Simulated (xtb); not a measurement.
xtb input (GFN1-xTB):

```bash
xtb mol.xyz --gfn 1 --sp --chrg 0 --uhf 0
```
mol.xyz:
```
5

Si    -0.49841970     0.00486093     0.06399349
F      1.09456165    -0.01067492    -0.14053381
H     -0.98411482     1.37715731    -0.18646318
H     -1.09796832    -0.94325675    -0.89696433
H     -0.79109593    -0.40587932     1.45232295
```

End of the output:

```
         :::::::::::::::::::::::::::::::::::::::::::::::::::::
         ::                     SUMMARY                     ::
         :::::::::::::::::::::::::::::::::::::::::::::::::::::
         :: total energy              -8.703459058316 Eh    ::
         :: gradient norm              0.024157517598 Eh/a0 ::
         :: HOMO-LUMO gap              7.386074508025 eV    ::
         ::.................................................::
         :: SCC energy                -8.737586347225 Eh    ::
         :: -> electrostatic           0.011750198267 Eh    ::
         :: repulsion energy           0.034844567227 Eh    ::
         :: dispersion energy         -0.000717278318 Eh    ::
         :: halogen bond corr.         0.000000000000 Eh    ::
         :: add. restraining           0.000000000000 Eh    ::
         :: total charge              -0.000000000000 e     ::
         :::::::::::::::::::::::::::::::::::::::::::::::::::::

           -------------------------------------------------
          |                Property Printout                |
           -------------------------------------------------

    * Orbital Energies and Occupations

         #    Occupation            Energy/Eh            Energy/eV
      -------------------------------------------------------------
         1        2.0000           -0.8505344             -23.1442
         2        2.0000           -0.6226110             -16.9421
         3        2.0000           -0.5608644             -15.2619
         4        2.0000           -0.5608644             -15.2619
         5        2.0000           -0.5437957             -14.7974
         6        2.0000           -0.4692112             -12.7679
         7        2.0000           -0.4692112             -12.7679 (HOMO)
         8                         -0.1977779              -5.3818 (LUMO)
         9                         -0.1697380              -4.6188
        10                         -0.1697380              -4.6188
        11                         -0.0614761              -1.6729
        12                         -0.0614761              -1.6729
        13                         -0.0506357              -1.3779
        14                         -0.0176711              -0.4809
        15                         -0.0176711              -0.4809
        16                          0.1988988               5.4123
        17                          0.9122115              24.8225
        18                          1.2597599              34.2798
        19                          1.2597600              34.2798
Note: The following floating-point exceptions are signalling: IEEE_DENORMAL
normal termination of xtb
      -------------------------------------------------------------
                  HL-Gap            0.2714332 Eh            7.3861 eV
             Fermi-level           -0.3334946 Eh           -9.0748 eV

  Mulliken/CM5 charges         n(s)   n(p)   n(d)
     1Si    0.39901  0.13330   1.237  1.666  0.698
     2F    -0.21883 -0.20054   1.768  5.451  0.000
     3H    -0.06006  0.02241   1.060  0.000  0.000
     4H    -0.06006  0.02241   1.060  0.000  0.000
     5H    -0.06006  0.02241   1.060  0.000  0.000

Wiberg/Mayer (AO) data.
largest (>0.10) Wiberg bond orders for each atom

 ---------------------------------------------------------------------------
     #   Z sym  total        # sym  WBO       # sym  WBO       # sym  WBO
 ---------------------------------------------------------------------------
     1  14 Si   4.138 --     2 F    1.322     5 H    0.938     4 H    0.938
                             3 H    0.938
     2   9 F    1.349 --     1 Si   1.322
     3   1 H    0.992 --     1 Si   0.938
     4   1 H    0.992 --     1 Si   0.938
     5   1 H    0.992 --     1 Si   0.938
 ---------------------------------------------------------------------------

Topologies differ in total number of bonds
Writing topology from bond orders to xtbtopo.mol

 dipole moment from electron density (au)
     X       Y       Z
  -0.3868   0.0038   0.0497  total (Debye):    0.991

           -------------------------------------------------
          | TOTAL ENERGY               -8.703459058316 Eh   |
          | GRADIENT NORM               0.024157517598 Eh/α |
          | HOMO-LUMO GAP               7.386074508025 eV   |
           -------------------------------------------------

------------------------------------------------------------------------
------------------------------------------------------------------------
 total:
 SCF:
```
